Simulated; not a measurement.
## Nudged elastic band run: CH5SSi

Input file:

```yaml
crystal:
  periodic: [false, false, false]
  atoms:
    - { symbol: Si, position_ang: [-0.559593, 0.582647, -1.04037] }
    - { symbol: C, position_ang: [0.666268, 0.13563, 0.353619] }
    - { symbol: S, position_ang: [0.947291, -1.677673, 0.513034] }
    - { symbol: H, position_ang: [-1.836893, -0.195002, -0.861296] }
    - { symbol: H, position_ang: [-0.866606, 2.060336, -1.045495] }
    - { symbol: H, position_ang: [0.352184, 0.567168, 1.321547] }
    - { symbol: H, position_ang: [1.658426, 0.55927, 0.123044] }
    - { symbol: H, position_ang: [-0.361088, -2.032375, 0.635908] }
magnetization:
  spin_polarized: true
  initial_magnetization: 1
basis:
  gaussian: { orbitals: "6-31G*" }
hamiltonian:
  xc: pbe
neb:
  order_check: false
  images: 9
  f_tol: 0.03
  max_iterations: 53
  optimiser: lbfgs
  climbing: true
  final_atoms:
    - { symbol: Si, position_ang: [-0.60045897, 0.96179466, -0.78365942] }
    - { symbol: C, position_ang: [0.77920043, 0.18614493, 0.28377251] }
    - { symbol: S, position_ang: [0.46503145, -1.62136152, 0.50424547] }
    - { symbol: H, position_ang: [-0.66018233, 0.26269209, -2.11491066] }
    - { symbol: H, position_ang: [-1.92068233, 0.77467315, -0.07771948] }
    - { symbol: H, position_ang: [0.90482945, 0.68350152, 1.25860926] }
    - { symbol: H, position_ang: [1.74530655, 0.24681028, -0.24386011] }
    - { symbol: H, position_ang: [-0.71305525, -1.49425411, 1.17351343] }
  initial_path:
    images:
      - { positions_ang: [[-0.559593, 0.582647, -1.04037], [0.666268, 0.13563, 0.353619], [0.947291, -1.677673, 0.513034], [-1.836893, -0.195002, -0.861296], [-0.866606, 2.060336, -1.045495], [0.352184, 0.567168, 1.321547], [1.658426, 0.55927, 0.123044], [-0.361088, -2.032375, 0.635908]] }
      - { positions_ang: [[-0.55891634, 0.61540649, -1.02738177], [0.68418167, 0.14181923, 0.3381564], [0.88998065, -1.66867553, 0.52922967], [-1.72261223, -0.2351303, -0.99697651], [-0.97239522, 2.00559354, -0.91622541], [0.41556993, 0.588316, 1.30518101], [1.68038159, 0.51240661, 0.0804003], [-0.41620105, -1.95973504, 0.6876073]] }
      - { positions_ang: [[-0.55823968, 0.64816598, -1.01439354], [0.70209534, 0.14800846, 0.3226938], [0.83267029, -1.65967806, 0.54542534], [-1.60833147, -0.27525859, -1.13265701], [-1.07818444, 1.95085108, -0.78695583], [0.47895587, 0.609464, 1.28881503], [1.70233718, 0.46554322, 0.03775661], [-0.4713141, -1.88709508, 0.7393066]] }
      - { positions_ang: [[-0.55756301, 0.68092547, -1.00140531], [0.72000901, 0.15419769, 0.3072312], [0.77535994, -1.65068059, 0.56162101], [-1.4940507, -0.31538689, -1.26833752], [-1.18397366, 1.89610862, -0.65768624], [0.5423418, 0.630612, 1.27244904], [1.72429277, 0.41867983, -0.00488709], [-0.52642715, -1.81445512, 0.79100591]] }
      - { positions_ang: [[-0.55688635, 0.71368496, -0.98841708], [0.73792269, 0.16038692, 0.2917686], [0.71804958, -1.64168312, 0.57781667], [-1.37976993, -0.35551518, -1.40401802], [-1.28976288, 1.84136616, -0.52841666], [0.60572774, 0.65175999, 1.25608306], [1.74624835, 0.37181644, -0.04753078], [-0.5815402, -1.74181517, 0.84270521]] }
      - { positions_ang: [[-0.55620969, 0.74644445, -0.97542885], [0.75583636, 0.16657615, 0.276306], [0.66073923, -1.63268565, 0.59401234], [-1.26548917, -0.39564348, -1.53969853], [-1.3955521, 1.7866237, -0.39914707], [0.66911367, 0.67290799, 1.23971707], [1.76820394, 0.32495304, -0.09017448], [-0.63665324, -1.66917521, 0.89440451]] }
      - { positions_ang: [[-0.56505955, 0.78951449, -0.93707497], [0.76050917, 0.17048991, 0.2777993], [0.62159767, -1.63042082, 0.57605897], [-1.1444278, -0.26397637, -1.65474095], [-1.50057815, 1.58423359, -0.33486155], [0.71625683, 0.6750267, 1.24349551], [1.76362446, 0.30932449, -0.12091161], [-0.65193365, -1.63419099, 0.9502263]] }
      - { positions_ang: [[-0.5739094, 0.83258453, -0.89872108], [0.76518199, 0.17440366, 0.2792926], [0.58245612, -1.628156, 0.55810559], [-1.02336643, -0.13230925, -1.76978338], [-1.60560419, 1.38184348, -0.27057604], [0.76339998, 0.67714541, 1.24727395], [1.75904498, 0.29369594, -0.15164873], [-0.66721405, -1.59920677, 1.00604808]] }
      - { positions_ang: [[-0.58275926, 0.87565458, -0.86036719], [0.7698548, 0.17831742, 0.28078591], [0.54331456, -1.62589117, 0.54015222], [-0.90230507, -0.00064214, -1.88482581], [-1.71063024, 1.17945337, -0.20629052], [0.81054314, 0.67926411, 1.25105239], [1.7544655, 0.27806738, -0.18238586], [-0.68249445, -1.56422255, 1.06186986]] }
      - { positions_ang: [[-0.59160911, 0.91872462, -0.82201331], [0.77452762, 0.18223117, 0.28227921], [0.50417301, -1.62362634, 0.52219885], [-0.7812437, 0.13102498, -1.99986823], [-1.81565628, 0.97706326, -0.142005], [0.85768629, 0.68138282, 1.25483082], [1.74988602, 0.26243883, -0.21312298], [-0.69777485, -1.52923833, 1.11769165]] }
      - { positions_ang: [[-0.60045897, 0.96179466, -0.78365942], [0.77920043, 0.18614493, 0.28377251], [0.46503145, -1.62136152, 0.50424547], [-0.66018233, 0.26269209, -2.11491066], [-1.92068233, 0.77467315, -0.07771948], [0.90482945, 0.68350152, 1.25860926], [1.74530655, 0.24681028, -0.24386011], [-0.71305525, -1.49425411, 1.17351343]] }
```

Command:

```bash
$ dft run input.yaml --threads 1 --pin off --max-ram 2048MiB --backend cpu --events-out ev --progress --plain --runs-dir out
```

Output, in part (warnings, iteration lines, the closing report on the highest movable image, with atoms numbered from 0):

```
NEB end point (image 0): max|allowed force component| = 1.986e-3 eV/Å (the criterion of neb.relax_end_points is 1.000e-2)
NEB end point (image 10): max|allowed force component| = 1.467e-2 eV/Å (the criterion of neb.relax_end_points is 1.000e-2)
NEB iter   1: max|band force component| = 4.228e0 eV/Å  barrier→ = 0.5255 eV  barrier← = 0.6197 eV  Δτ_max = 0.0647 Å  (300 SCF iters)
NEB iter   2: max|band force component| = 1.005e0 eV/Å  barrier→ = 0.0958 eV  barrier← = 0.1901 eV  Δτ_max = 0.0376 Å  (268 SCF iters)
NEB iter   3: max|band force component| = 3.586e-1 eV/Å  barrier→ = 0.0382 eV  barrier← = 0.1325 eV  CI = image 4  Δτ_max = 0.0070 Å  (268 SCF iters)
NEB iter   4: max|band force component| = 2.655e-1 eV/Å  barrier→ = 0.0332 eV  barrier← = 0.1275 eV  CI = image 4  Δτ_max = 0.0305 Å  (221 SCF iters)
NEB iter   5: max|band force component| = 4.946e-1 eV/Å  barrier→ = 0.0266 eV  barrier← = 0.1209 eV  CI = image 4  Δτ_max = 0.0072 Å  (270 SCF iters)
NEB iter   6: max|band force component| = 1.258e-1 eV/Å  barrier→ = 0.0248 eV  barrier← = 0.1191 eV  CI = image 4  Δτ_max = 0.0027 Å  (229 SCF iters)
NEB iter   7: max|band force component| = 9.681e-2 eV/Å  barrier→ = 0.0242 eV  barrier← = 0.1184 eV  CI = image 4  Δτ_max = 0.0102 Å  (211 SCF iters)
NEB iter   8: max|band force component| = 1.286e-1 eV/Å  barrier→ = 0.0227 eV  barrier← = 0.1170 eV  CI = image 4  Δτ_max = 0.0026 Å  (247 SCF iters)
NEB iter   9: max|band force component| = 6.129e-2 eV/Å  barrier→ = 0.0225 eV  barrier← = 0.1168 eV  CI = image 4  Δτ_max = 0.0019 Å  (204 SCF iters)
NEB iter  10: max|band force component| = 7.039e-2 eV/Å  barrier→ = 0.0222 eV  barrier← = 0.1165 eV  CI = image 4  Δτ_max = 0.0013 Å  (201 SCF iters)
NEB iter  11: max|band force component| = 4.562e-2 eV/Å  barrier→ = 0.0221 eV  barrier← = 0.1164 eV  CI = image 4  Δτ_max = 0.0026 Å  (186 SCF iters)
NEB iter  12: max|band force component| = 9.290e-2 eV/Å  barrier→ = 0.0219 eV  barrier← = 0.1161 eV  CI = image 4  Δτ_max = 0.0016 Å  (200 SCF iters)
NEB iter  13: max|band force component| = 4.038e-2 eV/Å  barrier→ = 0.0218 eV  barrier← = 0.1160 eV  CI = image 4  Δτ_max = 0.0016 Å  (193 SCF iters)
NEB iter  14: max|band force component| = 5.653e-2 eV/Å  barrier→ = 0.0216 eV  barrier← = 0.1159 eV  CI = image 4  Δτ_max = 0.0010 Å  (196 SCF iters)
NEB iter  15: max|band force component| = 3.627e-2 eV/Å  barrier→ = 0.0216 eV  barrier← = 0.1158 eV  CI = image 4  Δτ_max = 0.0021 Å  (182 SCF iters)
NEB iter  16: max|band force component| = 7.124e-2 eV/Å  barrier→ = 0.0214 eV  barrier← = 0.1157 eV  CI = image 4  Δτ_max = 0.0013 Å  (195 SCF iters)
NEB iter  17: max|band force component| = 3.162e-2 eV/Å  barrier→ = 0.0214 eV  barrier← = 0.1156 eV  CI = image 4  Δτ_max = 0.0013 Å  (187 SCF iters)
NEB iter  18: max|band force component| = 4.438e-2 eV/Å  barrier→ = 0.0213 eV  barrier← = 0.1156 eV  CI = image 4  Δτ_max = 0.0008 Å  (189 SCF iters)
NEB iter  19: max|band force component| = 2.862e-2 eV/Å  barrier→ = 0.0213 eV  barrier← = 0.1155 eV  CI = image 4  Δτ_max = 0.0327 Å  (177 SCF iters)
NEB iter  20: max|band force component| = 1.262e-1 eV/Å  barrier→ = 0.0207 eV  barrier← = 0.1150 eV  CI = image 4  Δτ_max = 0.0443 Å  (30 SCF iters)
NEB iter  21: max|band force component| = 2.794e-2 eV/Å  barrier→ = 0.0208 eV  barrier← = 0.1151 eV  CI = image 4  Δτ_max = 0.0000 Å  (514 SCF iters)
Total energy: -19818.38047736 eV, -728.3120491624 hartree
Atom 0 at    -0.511636     0.729953    -1.033676 Å, force     0.001396     0.000406     0.000466 eV/Å
Atom 1 at     0.741990     0.141808     0.298630 Å, force    -0.001880    -0.003097    -0.000609 eV/Å
Atom 2 at     0.760474    -1.672535     0.592954 Å, force    -0.002325     0.004454    -0.000754 eV/Å
Atom 3 at    -1.469730    -0.372286    -1.394313 Å, force     0.000761    -0.001030    -0.001294 eV/Å
Atom 4 at    -1.293452     1.919510    -0.532264 Å, force     0.000703    -0.001075     0.001827 eV/Å
Atom 5 at     0.569561     0.690647     1.241688 Å, force     0.001004     0.000473    -0.000281 eV/Å
Atom 6 at     1.771935     0.378063    -0.017202 Å, force    -0.000137     0.000577    -0.000390 eV/Å
Atom 7 at    -0.569155    -1.815158     0.844173 Å, force     0.000478    -0.000709     0.001035 eV/Å
Dipole moment:    -0.083357     0.210547     0.098459 e Å
```

It converged. The band force fell under the threshold earlier too, but the program's further tests of the path sent the band on. Another band between the same ends (9 images) ends at a top of the same energy, where a vibrational analysis finds 1 clearly imaginary mode.

Final band (atoms are numbered from 1 in the order of the input):

| image | path coordinate (Å) | energy (kJ/mol) | dihedral H5–Si1–C2–H7 (°) |
| --- | --- | --- | --- |
| 0 | 0.00 | 0.0 | -69 |
| 1 | 0.28 | 0.3 | -79 |
| 2 | 0.57 | 1.0 | -89 |
| 3 | 0.85 | 1.7 | -99 |
| 4 | 1.13 | 2.0 | -109 |
| 5 | 1.47 | 1.4 | -122 |
| 6 | 1.82 | -0.4 | -134 |
| 7 | 2.16 | -3.0 | -147 |
| 8 | 2.51 | -5.9 | -159 |
| 9 | 2.85 | -8.2 | -172 |
| 10 | 3.19 | -9.1 | 176 |

The run took 7.7 min on 1 thread of Intel(R) Xeon(R) Platinum 8259CL CPU @ 2.50GHz (Skylake/Cascade Lake), on a shared host, peak memory 0.14 GiB.
